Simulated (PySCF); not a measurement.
# C4H2S (SMILES C#CC=C=S) at MP2/ma-def2-SVP

Aim: the vertical ionisation energy of C4H2S at MP2/ma-def2-SVP, from 2 runs. Input form: a Python script.

Program for the calculation: PySCF 2.14.0.

## Step 1: The system as given

C4H2S has 7 atoms, charge 0, and is taken as a singlet. As SMILES, `C#CC=C=S`. The coordinates come from a GFN2-xTB relaxation.

Bond lengths: C1–C2 1.201 Å, C2–C3 1.408 Å, C3–C4 1.307 Å, C4–S5 1.554 Å, C1–H6 1.048 Å, C3–H7 1.083 Å. Angles: C1–C2–C3 179.2°, C2–C3–C4 123.6°, C3–C4–S5 179.3°, C2–C1–H6 179.3°, C2–C3–H7 116.9°, C4–C3–H7 119.5°.

## Step 2: The energy at MP2/ma-def2-SVP

calc.py

```python
from pyscf import gto, mp

system = gto.Mole()
system.atom = '''
C     -2.493361     1.113464     2.470590
C     -0.826018     0.188595     1.239906
C      1.148746    -0.899547    -0.173307
C      1.612484    -0.336107    -2.532252
S      2.194274     0.313317    -5.335642
H     -3.958542     1.897739     3.547923
H      2.322417    -2.277460     0.782781
'''
system.max_memory = 1860
system.charge = 0
system.spin = 0
system.verbose = 3
system.basis = 'ma-def2-svp'
system.unit = 'bohr'
system.build()

mf = system.RHF()
mf.conv_tol = 1e-10
mf.kernel()
if not mf.converged:
    mf = mf.newton().run(mf.mo_coeff, mf.mo_occ)

pt = mp.MP2(mf, frozen=9).run()
e_tot = pt.e_tot
print(f'total energy: {e_tot:.8f} hartree')
```

Command:

```bash
OMP_NUM_THREADS=1 python calc.py
```

What it wrote:

```text
converged SCF energy = -549.799913915133
E(RMP2) = -550.420890804559  E_corr = -0.620976889426372
E(SCS-RMP2) = -550.402332153872  E_corr = -0.602418238739761
total energy: -550.42089080 hartree
```

It took 3.3 s on 1 thread of Arm Neoverse V1, shared host; peak memory 0.25 GiB.

## Step 3: The doublet cation

start.xyz

```xyz
7
C4H2S
C     -1.319430     0.589220     1.307380
C     -0.437110     0.099800     0.656130
C      0.607890    -0.476020    -0.091710
C      0.853290    -0.177860    -1.340010
S      1.161160     0.165800    -2.823500
H     -2.094770     1.004240     1.877480
H      1.228970    -1.205180     0.414230
```

input.py

```python
from pyscf import gto, scf, mp

system = gto.M(
    atom='start.xyz',
    basis='ma-def2-svp',
    charge=1,
    spin=1,
    max_memory=1860,
    verbose=4,
)

mf = scf.UHF(system)
mf.conv_tol = 1e-10
mf.kernel()
if not mf.converged:
    mf = mf.newton().run(mf.mo_coeff, mf.mo_occ)

pt = mp.MP2(mf, frozen=9).run()
energy = pt.e_tot
print('E = %.10f Eh' % energy)
```

Command:

```bash
OMP_NUM_THREADS=1 python input.py
```

What it wrote:

```text
PySCF version 2.14.0

[INPUT] num. atoms = 7
[INPUT] num. electrons = 41
[INPUT] charge = 1
[INPUT] spin (= nelec alpha-beta = 2S) = 1
[INPUT] symmetry False subgroup None
[INPUT] Mole.unit = angstrom
[INPUT] Symbol           X                Y                Z      unit          X                Y                Z       unit  Magmom
[INPUT]  1 C     -1.319430000000   0.589220000000   1.307380000000 AA   -2.493361340535   1.113464427116   2.470590140734 Bohr   0.0
[INPUT]  2 C     -0.437110000000   0.099800000000   0.656130000000 AA   -0.826018186309   0.188594667232   1.239906002111 Bohr   0.0
[INPUT]  3 C      0.607890000000  -0.476020000000  -0.091710000000 AA    1.148745613862  -0.899547429815  -0.173306782884 Bohr   0.0
[INPUT]  4 C      0.853290000000  -0.177860000000  -1.340010000000 AA    1.612484404830  -0.336106688515  -2.532251904178 Bohr   0.0
[INPUT]  5 S      1.161160000000   0.165800000000  -2.823500000000 AA    2.194274386800   0.313316591453  -5.335641712709 Bohr   0.0
[INPUT]  6 H     -2.094770000000   1.004240000000   1.877480000000 AA   -3.958541593955   1.897738563333   3.547923004348 Bohr   0.0
[INPUT]  7 H      1.228970000000  -1.205180000000   0.414230000000 AA    2.322416715307  -2.277460130803   0.782781252579 Bohr   0.0

nuclear repulsion = 155.835892049936
number of shells = 46
number of NR pGTOs = 160
number of NR cGTOs = 98
basis = ma-def2-svp
ecp = {}

******** <class 'pyscf.scf.uhf.UHF'> ********
method = UHF
initial guess = minao
damping factor = 0
level_shift factor = 0
DIIS = <class 'pyscf.scf.diis.CDIIS'>
diis_start_cycle = 1
diis_space = 8
diis_damp = 0
SCF conv_tol = 1e-10
SCF conv_tol_grad = None
SCF max_cycles = 50
direct_scf = True
direct_scf_tol = 1e-13
number electrons alpha = 21  beta = 20
Set gradient conv threshold to 1e-05
[... 87 lines left out ...]
[... the frontier-level lines of each cycle are left out ...]
cycle= 22 E= -549.524235603897  delta_E= -1.29e-08  |g|= 2.74e-05  |ddm|= 0.000439
cycle= 23 E= -549.524235609165  delta_E= -5.27e-09  |g|= 1.79e-05  |ddm|= 0.000305
cycle= 24 E= -549.524235611521  delta_E= -2.36e-09  |g|= 9.52e-06  |ddm|= 0.000239
cycle= 25 E= -549.524235612065  delta_E= -5.45e-10  |g|= 6.02e-06  |ddm|= 0.000126
cycle= 26 E= -549.524235612259  delta_E= -1.93e-10  |g|= 4.44e-06  |ddm|= 6.78e-05
cycle= 27 E= -549.524235612364  delta_E= -1.05e-10  |g|= 3.17e-06  |ddm|= 5.98e-05
cycle= 28 E= -549.52423561243  delta_E= -6.59e-11  |g|= 2.27e-06  |ddm|= 4.47e-05
Extra cycle  E= -549.524235612442  delta_E= -1.16e-11  |g|= 2.01e-06  |ddm|= 1.23e-05
converged SCF energy = -549.524235612442  <S^2> = 1.199483  2S+1 = 2.4078896

******** <class 'pyscf.mp.ump2.UMP2'> ********
nocc = (np.int64(12), np.int64(11)), nmo = (89, 89)
frozen orbitals 9
E(UMP2) = -550.08608290564  E_corr = -0.561847293197975
E(SCS-UMP2) = -550.066452892925  E_corr = -0.542217280483777
E_corr(same-spin) = -0.152307082331298
E_corr(oppo-spin) = -0.409540210866676
E = -550.0860829056 Eh
```

Run time: 6.6 s. Hardware: 1 thread of Arm Neoverse V1, shared host; peak memory 0.25 GiB.

## Step 4: Results

Level: MP2/ma-def2-SVP, 9 core orbitals frozen.

| quantity | value |
| --- | --- |
| singlet C4H2S: total energy | -550.42089 Eh |
| singlet C4H2S: dipole moment (Hartree–Fock density) | 0.85 D |
| singlet C4H2S: HOMO energy (Hartree–Fock orbitals) | -8.77 eV |
| singlet C4H2S: LUMO energy (Hartree–Fock orbitals) | 1.03 eV |
| singlet C4H2S: HOMO–LUMO gap (Hartree–Fock orbitals) | 9.80 eV |
| singlet C4H2S: correlation energy (9 core orbitals frozen) | -621.0 mEh |
| doublet cation: total energy | -550.08608 Eh |
| doublet cation: HOMO energy (Hartree–Fock orbitals) (highest over α and β) | -16.00 eV |
| doublet cation: LUMO energy (Hartree–Fock orbitals) (lowest over α and β) | -6.47 eV |
| doublet cation: correlation energy (9 core orbitals frozen) | -561.8 mEh |
| doublet cation: ⟨S²⟩ of the reference determinant | 1.199 |
| vertical ionisation energy (to the doublet cation) | 9.111 eV |

In words: The vertical ionisation energy comes to 9.11 eV (210 kcal/mol). ⟨S²⟩ (doublet cation) is 1.20 where a pure doublet has 0.75: the reference is spin-contaminated.
